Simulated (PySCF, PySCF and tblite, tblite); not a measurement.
# C₄H₆OS: a path driven as ring inversion, and NMR exchange

Aim: the barrier and rate of ring inversion in C₄H₆OS (`O=C1CCSC1`), and what it does to NMR lines.

Programs: PySCF 2.14.0 with density-fitted response routines of our own, and tblite 0.8.0. All values are computed, except where a source is named. Atoms count from 0 throughout.

## 1. The starting structure

12 atoms, charge 0, multiplicity 1; geometry from: force field or distance geometry start.

Bonds of the start (Å): C1–C2 1.52, C1–C5 1.52, C2–C3 1.50, C2–H6 1.09, C2–H7 1.09, C3–H8 1.10, C3–H9 1.10, C3–S4 1.81, C5–H10 1.09, C5–H11 1.10, O0–C1 1.21, S4–C5 1.82.

## 2. GFN2-xTB relaxation, start minimum

What the job is given:

```
{"job": {"xc": "GFN2-xTB", "basis": "xTB", "kind": "relax"}, "charge": 0, "multiplicity": 1}
O     -1.412200     1.755100    -0.358700
C     -0.777200     0.729900    -0.217800
C      0.707200     0.639800    -0.523200
C      1.255800    -0.463600     0.325100
S     -0.018700    -1.754600     0.349200
C     -1.399400    -0.574400     0.242500
H      1.191700     1.597000    -0.307500
H      0.816900     0.426100    -1.589100
H      2.206600    -0.859000    -0.058100
H      1.414200    -0.132500     1.366200
H     -2.133300    -0.917100    -0.487200
H     -1.850400    -0.447300     1.232500
```

Started as:

```
$ OMP_NUM_THREADS=1 python ens_run.py task.json out
```

One launch serves the whole session.

Output:

```text
step      E/eV     max force
  0    -514.89319    1.539
  1    -514.91231    1.851
  2    -514.93580    0.311
  3    -514.94366    0.302
  4    -514.95226    0.203
  5    -514.95373    0.115
  6    -514.95537    0.113
  7    -514.95640    0.130
  8    -514.95732    0.079
  9    -514.95771    0.050
 10    -514.95788    0.035
 11    -514.95796    0.029
 12    -514.95802    0.021
 13    -514.95808    0.022
 14    -514.95814    0.027
 15    -514.95821    0.033
 16    -514.95827    0.027
 17    -514.95832    0.017
 18    -514.95835    0.021
 19    -514.95839    0.022
 20    -514.95843    0.024
 21    -514.95847    0.021
 22    -514.95850    0.024
 23    -514.95856    0.027
 24    -514.95865    0.039
 25    -514.95878    0.048
 26    -514.95892    0.035
 27    -514.95905    0.027
 28    -514.95918    0.034
 29    -514.95935    0.048
 30    -514.95954    0.051
 31    -514.95969    0.031
 32    -514.95979    0.022
 33    -514.95986    0.021
 34    -514.95990    0.021
 35    -514.95994    0.016
 36    -514.95996    0.014
 37    -514.95999    0.013
 38    -514.96001    0.015
 39    -514.96002    0.009
 40    -514.96003    0.008
 41    -514.96003    0.009
 42    -514.96005    0.015
 43    -514.96006    0.016
 44    -514.96008    0.011
 45    -514.96010    0.012
 46    -514.96012    0.014
 47    -514.96015    0.022
 48    -514.96018    0.021
 49    -514.96020    0.013
 50    -514.96021    0.011
 51    -514.96023    0.011
 52    -514.96024    0.016
 53    -514.96026    0.013
 54    -514.96026    0.005
 55    -514.96026    0.004
 56    -514.96027    0.003
```

The energy fell by 0.067 eV, and the atoms moved 0.08 Å (root mean square).

## 3. Relaxed scan, ring torsion 3 driven

What the job is given:

```
{"job": {"xc": "GFN2-xTB", "basis": "xTB", "coordinate": [["t", [3, 4, 5, 1], 1.0]], "kind": "drive"}, "charge": 0, "multiplicity": 1}
O     -1.467770     1.720313    -0.472377
C     -0.791579     0.750453    -0.271206
C      0.702790     0.665224    -0.495397
C      1.251207    -0.474997     0.338397
S     -0.019506    -1.786392     0.263409
C     -1.352861    -0.559355     0.243631
H      1.176500     1.620715    -0.269338
H      0.844900     0.459273    -1.560794
H      2.179657    -0.886186    -0.048720
H      1.386743    -0.185680     1.381472
H     -2.167086    -0.909441    -0.389718
H     -1.741796    -0.414613     1.254616
```

Output:

```text
point  coordinate     E/eV
  0     11.700     -514.94940
  1      0.300     -514.92686
  2    -11.200     -514.90094
  3    -22.800     -514.87441
```

The highest point is number 3, 1.7 kcal/mol above the first.

## 4. Relaxed scan, ring torsion 1 driven

What the job is given:

```
{"job": {"xc": "GFN2-xTB", "basis": "xTB", "coordinate": [["t", [1, 2, 3, 4], 1.0]], "kind": "drive"}, "charge": 0, "multiplicity": 1}
O     -1.460535     1.722988    -0.488552
C     -0.787121     0.752153    -0.282823
C      0.708175     0.663526    -0.500122
C      1.250499    -0.477184     0.337109
S     -0.022598    -1.785822     0.257820
C     -1.353281    -0.555928     0.231264
H      1.183252     1.618041    -0.272737
H      0.854588     0.456433    -1.564744
H      2.179909    -0.890498    -0.045443
H      1.381994    -0.187283     1.380536
H     -2.165674    -0.905212    -0.404850
H     -1.746205    -0.409204     1.240413
```

Output:

```text
point  coordinate     E/eV
  0     22.900     -514.93195
  1      7.700     -514.89174
  2     -7.700     -514.88798
  3    -22.900     -514.92517
  4    -37.600     -514.95737
```

The highest point is number 2, 1.0 kcal/mol above the first.

## 5. Nudged elastic band, leg 1

What the job is given:

```
{"job": {"xc": "GFN2-xTB", "basis": "xTB", "kind": "neb"}, "charge": 0, "multiplicity": 1}
O     -1.467770     1.720313    -0.472377
C     -0.791579     0.750453    -0.271206
C      0.702790     0.665224    -0.495397
C      1.251207    -0.474997     0.338397
S     -0.019506    -1.786392     0.263409
C     -1.352861    -0.559355     0.243631
H      1.176500     1.620715    -0.269338
H      0.844900     0.459273    -1.560794
H      2.179657    -0.886186    -0.048720
H      1.386743    -0.185680     1.381472
H     -2.167086    -0.909441    -0.389718
H     -1.741796    -0.414613     1.254616
```

Output:

```text
image   E - E0 / eV
  0       0.0000
  1       0.0155
  2       0.0378
  3       0.0007
  4       0.0710
  5       0.0542
  6      -0.0000
```

The highest point is number 4, 1.6 kcal/mol above the first.

## 6. Saddle search, leg 1

What the job is given:

```
{"job": {"xc": "GFN2-xTB", "basis": "xTB", "kind": "saddle"}, "charge": 0, "multiplicity": 1}
O     -1.504521     1.552680    -0.839555
C     -0.817043     0.687099    -0.372872
C      0.696517     0.711227    -0.381622
C      1.292672    -0.523049     0.271545
S     -0.059645    -1.701140     0.677823
C     -1.391556    -0.541260     0.291237
H      1.013269     1.624066     0.128000
H      1.008512     0.804679    -1.424178
H      1.975184    -1.053285    -0.389704
H      1.810493    -0.290463     1.200887
H     -2.113367    -1.025072    -0.367754
H     -1.910514    -0.245482     1.206193
```

Output:

```text
step      E/eV     max force
  0    -514.88929   0.0237
  1    -514.88498   0.1521
  2    -514.88713   0.0434
  3    -514.88580   0.0371
  4    -514.88458   0.0927
  5    -514.88521   0.0117
  6    -514.88470   0.0146
  7    -514.88449   0.0354
  8    -514.88458   0.0071
  9    -514.88450   0.0108
 10    -514.88453   0.0137
 11    -514.88464   0.0065
 12    -514.88478   0.0154
 13    -514.88490   0.0188
 14    -514.88496   0.0193
 15    -514.88497   0.0047
 16    -514.88497   0.0000
lowest wavenumbers (cm-1): -122.5 44.5 410.9 443.9 470.0 564.2
```

Point group C1; 1 imaginary mode, 122i cm⁻¹, carried by C3, C2, H8, H9. Steps downhill from it reached both ends.

## 7. Shieldings, start: BHandHLYP/pcSseg-1 in chloroform

What the job is given:

```
{"job": {"kind": "nmr", "xc": "BHandHLYP", "basis": "pcSseg-1", "solvent": "chloroform", "pop": false}, "charge": 0, "multiplicity": 1}
O     -1.467770     1.720313    -0.472377
C     -0.791579     0.750453    -0.271206
C      0.702790     0.665224    -0.495397
C      1.251207    -0.474997     0.338397
S     -0.019506    -1.786392     0.263409
C     -1.352861    -0.559355     0.243631
H      1.176500     1.620715    -0.269338
H      0.844900     0.459273    -1.560794
H      2.179657    -0.886186    -0.048720
H      1.386743    -0.185680     1.381472
H     -2.167086    -0.909441    -0.389718
H     -1.741796    -0.414613     1.254616
```

Output:

```text
coarse grid: 10776 points
cycle   1  E = -629.1118155078  dE =  1.081e+00  |g| = 7.492e-01  |ddm| = 3.169e+00
cycle   2  E = -628.9995754734  dE =  1.122e-01  |g| = 1.127e+00  |ddm| = 1.409e+00
cycle   3  E = -629.2280731322  dE = -2.285e-01  |g| = 5.158e-02  |ddm| = 9.082e-01
cycle   4  E = -629.2287375531  dE = -6.644e-04  |g| = 2.917e-02  |ddm| = 7.615e-02
cycle   5  E = -629.2289455884  dE = -2.080e-04  |g| = 5.288e-03  |ddm| = 3.165e-02
cycle   6  E = -629.2289542770  dE = -8.689e-06  |g| = 1.797e-03  |ddm| = 8.519e-03
final grid: 100024 points
cycle   7  E = -629.2668519185  dE = -1.232e-05  |g| = 3.857e-03  |ddm| = 1.208e-02
cycle   8  E = -629.2668503742  dE =  1.544e-06  |g| = 4.988e-03  |ddm| = 5.917e-03
cycle   9  E = -629.2668553986  dE = -5.024e-06  |g| = 5.130e-04  |ddm| = 3.616e-03
cycle  10  E = -629.2668554507  dE = -5.207e-08  |g| = 1.774e-04  |ddm| = 4.221e-04
cycle  11  E = -629.2668554580  dE = -7.320e-09  |g| = 3.519e-05  |ddm| = 2.408e-04
cycle  12  E = -629.2668554584  dE = -3.831e-10  |g| = 1.405e-05  |ddm| = 6.327e-05
converged SCF energy = -629.2668554584

GIAO shielding tensors (ppm)
atom      isotropic    diamagn.    paramagn.     s11        s22        s33       span
  0 O     -286.479     399.502    -685.981   -842.092   -395.296    377.951   1220.044
  1 C      -39.044     248.181    -287.225   -114.592    -63.857     61.318    175.909
  2 C      143.645     249.809    -106.164    127.971    139.543    163.420     35.450
  3 C      155.442     248.686     -93.244    130.498    160.407    175.422     44.924
  4 S      552.766    1055.125    -502.359    372.314    481.259    804.725    432.411
  5 C      146.883     252.605    -105.721    126.508    142.899    171.243     44.735
  6 H       29.380      29.449      -0.069     25.011     27.764     35.367     10.356
  7 H       29.391      29.152       0.239     25.583     27.436     35.154      9.570
  8 H       28.983      29.098      -0.115     24.213     26.197     36.539     12.326
  9 H       28.712      29.840      -1.128     22.626     27.304     36.204     13.577
 10 H       28.672      28.930      -0.258     23.672     27.111     35.234     11.562
 11 H       28.442      29.127      -0.685     22.513     27.288     35.524     13.011
```

Wall time 11 s (1 thread of INTEL XEON PLATINUM 8581C at 2.10GHz, shared host); peak memory 0.71 GiB.

Key values: HOMO -7.78 eV, LUMO 0.49 eV; dipole 2.30 D.

## 8. Shieldings, saddle of leg 1: BHandHLYP/pcSseg-1 in chloroform

What the job is given:

```
{"job": {"kind": "nmr", "xc": "BHandHLYP", "basis": "pcSseg-1", "solvent": "chloroform", "pop": false}, "charge": 0, "multiplicity": 1}
O     -1.491376     1.409205    -1.083864
C     -0.815243     0.636971    -0.463194
C      0.690409     0.731998    -0.337435
C      1.290492    -0.539347     0.237961
S     -0.068047    -1.700246     0.678948
C     -1.390724    -0.521388     0.315449
H      0.892881     1.591867     0.306974
H      1.101878     0.964952    -1.320711
H      1.920808    -1.059779    -0.480722
H      1.865507    -0.355236     1.143945
H     -2.181980    -1.015474    -0.247316
H     -1.814605    -0.143523     1.249965
```

Output:

```text
coarse grid: 10776 points
cycle   1  E = -629.1074325309  dE =  1.064e+00  |g| = 7.512e-01  |ddm| = 3.182e+00
cycle   2  E = -628.9938510486  dE =  1.136e-01  |g| = 1.131e+00  |ddm| = 1.436e+00
cycle   3  E = -629.2243919482  dE = -2.305e-01  |g| = 5.067e-02  |ddm| = 9.222e-01
cycle   4  E = -629.2250510947  dE = -6.591e-04  |g| = 2.817e-02  |ddm| = 7.613e-02
cycle   5  E = -629.2252447872  dE = -1.937e-04  |g| = 5.292e-03  |ddm| = 3.160e-02
cycle   6  E = -629.2252535399  dE = -8.753e-06  |g| = 1.735e-03  |ddm| = 8.507e-03
final grid: 100024 points
cycle   7  E = -629.2635012982  dE = -1.199e-05  |g| = 3.775e-03  |ddm| = 1.168e-02
cycle   8  E = -629.2634997395  dE =  1.559e-06  |g| = 4.966e-03  |ddm| = 5.783e-03
cycle   9  E = -629.2635046059  dE = -4.866e-06  |g| = 4.744e-04  |ddm| = 3.572e-03
cycle  10  E = -629.2635046528  dE = -4.692e-08  |g| = 1.807e-04  |ddm| = 3.994e-04
cycle  11  E = -629.2635046605  dE = -7.752e-09  |g| = 3.694e-05  |ddm| = 2.464e-04
cycle  12  E = -629.2635046610  dE = -4.156e-10  |g| = 1.415e-05  |ddm| = 6.574e-05
converged SCF energy = -629.2635046610

GIAO shielding tensors (ppm)
atom      isotropic    diamagn.    paramagn.     s11        s22        s33       span
  0 O     -285.046     399.457    -684.503   -833.406   -389.412    367.680   1201.087
  1 C      -39.520     247.853    -287.374   -112.397    -58.796     52.632    165.029
  2 C      149.133     249.298    -100.165    129.717    141.965    175.719     46.002
  3 C      160.089     247.964     -87.876    128.080    170.462    181.725     53.645
  4 S      584.062    1054.845    -470.783    361.099    535.550    855.538    494.438
  5 C      147.172     252.114    -104.941    123.570    143.454    174.493     50.923
  6 H       29.174      29.207      -0.033     24.571     27.754     35.196     10.625
  7 H       29.221      29.276      -0.055     24.361     28.148     35.153     10.792
  8 H       28.656      29.260      -0.604     22.963     26.817     36.187     13.224
  9 H       28.592      29.242      -0.651     22.739     27.042     35.994     13.255
 10 H       28.673      29.011      -0.338     23.535     27.281     35.202     11.667
 11 H       28.267      28.944      -0.677     22.636     26.933     35.232     12.596
```

It took 11 s on 1 thread of INTEL XEON PLATINUM 8581C at 2.10GHz, shared host; peak memory 0.72 GiB.

This run: HOMO -7.66 eV, LUMO 0.45 eV; dipole 2.49 D.

## 9. The path in numbers

What the job is given:

```
{"job": {"smiles": "O=C1CCSC1", "charge": 0, "mult": 1, "motion": "ring", "what": "5-membered ring", "atoms": [1, 2, 3, 4, 5], "ring": [1, 2, 3, 4, 5], "study": "path", "level": {"kind": "nmr", "xc": "BHandHLYP", "basis": "pcSseg-1", "solvent": "chloroform"}, "fields": [250, 360, 700], "first": 3, "seed": 626, "kind": "path"}, "charge": 0, "multiplicity": 1}
O     -1.467770     1.720313    -0.472377
C     -0.791579     0.750453    -0.271206
C      0.702790     0.665224    -0.495397
C      1.251207    -0.474997     0.338397
S     -0.019506    -1.786392     0.263409
C     -1.352861    -0.559355     0.243631
H      1.176500     1.620715    -0.269338
H      0.844900     0.459273    -1.560794
H      2.179657    -0.886186    -0.048720
H      1.386743    -0.185680     1.381472
H     -2.167086    -0.909441    -0.389718
H     -1.741796    -0.414613     1.254616
```

Output:

```text
stationary points (kcal/mol above the start)
  n  kind          group   xTB      DFT    lowest mode
  0  minimum      C1       0.00     0.00      69.7
  1  saddle       C1       1.74     2.24    -122.5
  2  minimum      C1      -0.00     0.00      69.8

GFN2-xTB energies: T/K, barrier G, reaction G (kcal/mol), k forward, k back (1/s)
 150.00     1.63    -0.00   2.66e+10   2.64e+10
 200.00     1.69    -0.00   1.19e+11   1.19e+11
 250.00     1.77    -0.00   2.95e+11   2.94e+11
 298.15     1.87    -0.00   5.31e+11   5.29e+11
 350.00     1.99    -0.00   8.33e+11   8.31e+11
 400.00     2.12    -0.00   1.15e+12   1.15e+12
 500.00     2.43    -0.00   1.81e+12   1.81e+12

BHandHLYP/pcSseg-1 + D3(BJ), IEF-PCM chloroform energies: T/K, barrier G, reaction G (kcal/mol), k forward, k back (1/s)
 150.00     2.13    -0.00   4.96e+09   4.93e+09
 200.00     2.19    -0.00   3.39e+10   3.37e+10
 250.00     2.27    -0.00   1.08e+11   1.07e+11
 298.15     2.37    -0.00   2.28e+11   2.27e+11
 350.00     2.49    -0.00   4.06e+11   4.05e+11
 400.00     2.62    -0.00   6.14e+11   6.13e+11
 500.00     2.93    -0.00   1.09e+12   1.09e+12
```

Barriers by level (kcal/mol; entropies in cal/(mol K)). Zero-point and thermal terms come from xTB in every row. ΔG‡ leaves symmetry out; the rate counts equivalent paths (a factor of 2); effective ΔG‡, where given, is the barrier that would give that rate by Eyring's equation alone:

| level | ΔE‡ | with zero-point | ΔH‡ | ΔS‡ | ΔG‡ (298 K) | ΔE of reaction | k at 298 K (1/s) | effective ΔG‡ |
| --- | --- | --- | --- | --- | --- | --- | --- | --- |
| GFN2-xTB | 1.74 | 1.59 | 1.23 | -2.1 | 1.87 | 0.00 | 5.3e+11 | 1.46 |
| BHandHLYP/pcSseg-1 + D3(BJ), IEF-PCM chloroform | 2.24 | 2.09 | 1.73 | -2.1 | 2.37 | 0.00 | 2.3e+11 | 1.96 |

Sites that the driver pairs across this motion, and where their lines would merge (no couplings; faster rotations or exchange between molecules can average them sooner):

| nucleus | sites: shielding (ppm) | proton frequency (MHz) | spread (Hz) | coalescence (K) | lines at 298 K |
| --- | --- | --- | --- | --- | --- |
| 1H | H8: 28.98; H9: 28.71 | 250 | 68 | 45 | 1 |
| 1H | H8: 28.98; H9: 28.71 | 360 | 98 | 46 | 1 |
| 1H | H8: 28.98; H9: 28.71 | 700 | 190 | 47 | 1 |
| 1H | H10: 28.67; H11: 28.44 | 250 | 58 | 45 | 1 |
| 1H | H10: 28.67; H11: 28.44 | 360 | 83 | 46 | 1 |
| 1H | H10: 28.67; H11: 28.44 | 700 | 161 | 47 | 1 |

## 10. Nudged elastic band

What the job is given:

```
{"job": {"images": 3, "climb": false, "steps": 60, "xc": "GFN2-xTB", "basis": "xTB", "kind": "neb"}, "charge": 0, "multiplicity": 1}
O     -1.467770     1.720313    -0.472377
C     -0.791579     0.750453    -0.271206
C      0.702790     0.665224    -0.495397
C      1.251207    -0.474997     0.338397
S     -0.019506    -1.786392     0.263409
C     -1.352861    -0.559355     0.243631
H      1.176500     1.620715    -0.269338
H      0.844900     0.459273    -1.560794
H      2.179657    -0.886186    -0.048720
H      1.386743    -0.185680     1.381472
H     -2.167086    -0.909441    -0.389718
H     -1.741796    -0.414613     1.254616
```

Output:

```text
image   E - E0 / eV
  0       0.0000
  1       0.0746
  2      -0.0000
```

This input is unsound on purpose: too few images.

The highest point is number 1, 1.7 kcal/mol above the first.

## 11. Outcome

| quantity | value |
| --- | --- |
| barrier (BHandHLYP/pcSseg-1 + D3(BJ), IEF-PCM chloroform) | ΔE‡ 2.2, ΔG‡(298 K) 2.4 kcal/mol |
| barrier (GFN2-xTB) | ΔE‡ 1.7 kcal/mol |
| rate at 298 K | 2.3e+11 s⁻¹ |
| end of the path | the start, renumbered or mirrored |
| coalescence of 1H H8 | 47 K at 700 MHz |

In words: DFT puts the top 2.2 kcal/mol above the start (xTB: 1.7); the rate from the DFT barrier is 2.3e+11 s⁻¹ at 298 K. An error of 1.4 kcal/mol changes that rate tenfold. The 1H lines of H8 and its partners, 190 Hz apart at 700 MHz, merge at 47 K, so by this path alone the exchange at 298 K is fast for them; other paths were not followed.

Hardware used for the timed runs behind this: one thread of Intel Xeon Platinum 8581C. The machines were shared with other jobs.
